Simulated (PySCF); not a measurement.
Thioacetone, C₃H₆S.
Z-matrix (Å and degrees, CAM-B3LYP/6-31+G* geometry), rows numbered from 1:
```
C 
C   1  1.5036
C   2  1.5035  1  114.72
S   2  1.6269  1  122.62  3   179.95
H   1  1.0975  2  109.95  3    58.39
H   1  1.0975  2  109.92  3   -58.65
H   1  1.0901  2  111.80  3   179.88
H   3  1.0901  2  111.82  1   179.86
H   3  1.0975  2  109.92  1   -58.66
H   3  1.0975  2  109.94  1    58.36
```

Computed with PySCF, CAM-B3LYP/6-31+G* geometry optimisation, gas phase.

Take the most abundant isotopes and a rigid rotor. 

Give the principal moments of inertia and the rotational constants in GHz.

Ia = 57.65, Ib = 102.93, Ic = 154.33 u·Å²; 505379 MHz·u·Å²/I gives 8767, 4910 and 3275 MHz, that is A = 8.7667, B = 4.9100, C = 3.2746 GHz.

Classify the top.

An asymmetric top: κ = (2 × 4910 − 8767 − 3275)/(8767 − 3275) = -0.40.

What does the inertial defect say?

Not planar: Δ = Ic − Ia − Ib = -6.24 u·Å². For a rigid frame Δ = −2 Σ m c², so Σ m c² = 3.12 u·Å² lies off the ab plane, practically all of it from hydrogen. The atom farthest from that plane is 0.88 Å away.

Give the coordinates in the principal-axis frame, origin at the centre of mass.

The sense of each axis is arbitrary; atoms in the order of the calculation.
```
atom  mass (u)   a (Å)   b (Å)   c (Å)
  C1    12.000  -1.166  -1.266   0.000
  C2    12.000  -0.355   0.000   0.000
  C3    12.000  -1.167   1.266   0.000
  S4    31.972   1.272   0.000   0.000
  H5     1.008  -1.823  -1.290  -0.878
  H6     1.008  -1.819  -1.292   0.882
  H7     1.008  -0.531  -2.153  -0.002
  H8     1.008  -0.533   2.153   0.002
  H9     1.008  -1.821   1.291  -0.881
 H10     1.008  -1.824   1.289   0.879
```

Which types of transition are allowed, and where do some lines up to J = 2 fall?

The dipole components are |μa| = 3.07 D, |μb| = 0.00 D, |μc| = 0.00 D; the symmetry axis of this C2v structure is a, so μb and μc vanish by symmetry and there are no b-type or c-type lines. Some lines, for components of 0.1 D or more:

```json
{"type": "a", "branch": "Q", "J(Ka,Kc)": "2(2,0) ← 2(2,1)", "MHz": "420", "lower level (cm⁻¹)": "1.443"}
{"type": "a", "branch": "Q", "J(Ka,Kc)": "1(1,0) ← 1(1,1)", "MHz": "1635", "lower level (cm⁻¹)": "0.402"}
{"type": "a", "branch": "Q", "J(Ka,Kc)": "2(1,1) ← 2(1,2)", "MHz": "4906", "lower level (cm⁻¹)": "0.893"}
{"type": "a", "branch": "R", "J(Ka,Kc)": "1(0,1) ← 0(0,0)", "MHz": "8185", "lower level (cm⁻¹)": "0.000"}
{"type": "a", "branch": "R", "J(Ka,Kc)": "2(1,2) ← 1(1,1)", "MHz": "14734", "lower level (cm⁻¹)": "0.402"}
{"type": "a", "branch": "R", "J(Ka,Kc)": "2(0,2) ← 1(0,1)", "MHz": "15949", "lower level (cm⁻¹)": "0.273"}
{"type": "a", "branch": "R", "J(Ka,Kc)": "2(1,1) ← 1(1,0)", "MHz": "18005", "lower level (cm⁻¹)": "0.456"}
```

Estimate the classical rotational partition function at 25 K, 200 K and 298.15 K.

Point group C2v, symmetry number σ = 2; q = (√π/σ)·√((kT/h)³/(ABC)), k/h = 20836.6 MHz/K: 887 at 25 K, 20100 at 200 K, 36600 at 298.15 K.

Not checked by CAM-B3LYP/6-31+G* frequencies. Constants of a rigid frame at the computed geometry: no zero-point averaging, no centrifugal distortion. A rigid rotor knows nothing of internal rotation, which can split or shift real lines.

Cost: the CAM-B3LYP/6-31+G* geometry optimisation behind this (10 atoms in its input) took 6.1 s (wall time) on one thread of AMD EPYC 9R45, with a peak memory of 0.47 GiB. The host was shared, so the time is rough.
